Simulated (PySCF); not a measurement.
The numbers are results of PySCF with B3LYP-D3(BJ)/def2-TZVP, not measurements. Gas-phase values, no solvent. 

Reference species (SMILES): `O=C[S+]` (charge +1, multiplicity 3).

The highest occupied spin orbital comes out as -15.32 eV.

Changed species: `C[O+]` (O, X = methyl, multiplicity 3; the reference has S, X = formyl, multiplicity 3).

**Question.** What does the change do to the highest occupied spin orbital?

**Answer.** the highest occupied spin orbital falls by 3.31 eV, to -18.63 eV.
